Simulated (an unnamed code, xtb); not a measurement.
**Relative energy of two structures of AlB2H6−**

We compare I, a singlet given by its coordinates, with II, a singlet given by its coordinates. Both are isolated ions in the gas phase, relaxed with PBE0-D3(BJ)/def2-SVPD.

I (Å):

```xyz
9

Al   -1.6649    0.1138    0.8929
B    -0.3994   -1.2178   -0.0868
B    -2.9310    1.4446    1.8729
H     0.6797   -0.6424   -0.2694
H    -0.9338   -1.5200   -1.1601
H    -0.2625   -2.2080    0.6409
H    -3.0549    2.4431    1.1544
H    -4.0151    0.8735    2.0381
H    -2.4061    1.7326    2.9547
```

Close contacts (Å): Al1–B2 2.08, Al1–B3 2.08, B2–H4 1.24, B2–H5 1.24, B2–H6 1.24, B3–H7 1.24, B3–H8 1.24, B3–H9 1.24.

II (Å):

```yaml
atoms:
  - { symbol: Al, position_ang: [-2.5277, 0.3677, 1.8846] }
  - { symbol: B, position_ang: [-1.1415, -0.4996, 0.2148] }
  - { symbol: B, position_ang: [-0.8422, 0.9562, 0.8799] }
  - { symbol: H, position_ang: [-1.3319, 0.6773, -0.4091] }
  - { symbol: H, position_ang: [-2.3003, -0.9760, 0.3989] }
  - { symbol: H, position_ang: [-0.4853, -1.2767, -0.4618] }
  - { symbol: H, position_ang: [0.1528, 1.6384, 0.7796] }
  - { symbol: H, position_ang: [-4.0926, 0.5107, 1.4484] }
  - { symbol: H, position_ang: [-2.4390, -0.4131, 3.3141] }
```

Close contacts (Å): Al1–B2 2.34, Al1–B3 2.05, B2–B3 1.63, Al1–H5 2.02, Al1–H8 1.63, Al1–H9 1.63, B2–H4 1.35, B2–H5 1.27, B2–H6 1.22, B3–H4 1.41, B3–H7 1.21.

Estimate which is lower in electronic energy at CCSD(T)/def2-SVPD + ΔMP2/def2-TZVPPD, and by roughly how much.

The CCSD(T)/def2-SVPD + ΔMP2/def2-TZVPPD calculation puts structure I lower, by 0.114 eV.

Level by level:

| level | geometry | E(II) − E(I) (eV) | departure from the last row (eV) | job, with rough time for the two |
| --- | --- | --- | --- | --- |
| PBE0-D3(BJ)/def2-SVPD | PBE0-D3(BJ)/def2-SVPD | +0.209 | +0.095 | optimisation, 25 s |
| HF/def2-SVPD | PBE0-D3(BJ)/def2-SVPD | +0.011 | −0.103 | part of the CCSD(T) run |
| MP2/def2-SVPD | PBE0-D3(BJ)/def2-SVPD | +0.078 | −0.036 | part of the CCSD(T) run |
| CCSD(T)/def2-SVPD | PBE0-D3(BJ)/def2-SVPD | +0.111 | −0.002 | single point |
| CCSD(T)/def2-SVPD + ΔMP2/def2-TZVPPD | PBE0-D3(BJ)/def2-SVPD | +0.114 |  | single point, 15 s |

HF/def2-SVPD finds them nearly level. The largest departure from CCSD(T)/def2-SVPD + ΔMP2/def2-TZVPPD is that of HF/def2-SVPD, 0.103 eV. Levels run at GFN2-xTB geometries aren't shown. The last row adds to CCSD(T) the change of the MP2 difference between the two basis sets, here +0.002 eV.

With harmonic frequencies from PBE0-D3(BJ)/def2-SVPD (ideal gas, rigid rotor, one conformer each, 298.15 K, 1 atm): on the last row, ΔE + ΔZPE = +0.154 eV. A mode under 50 cm⁻¹ makes harmonic enthalpies and free energies unreliable, so none is given.

The correlated steps freeze 7 core orbitals. Run with the unnamed code; the last row on 2 threads of Intel(R) Xeon(R) 6975P-C (Granite Rapids) on a shared host.

Run times: the machines were shared, and the unnamed code was a development build.
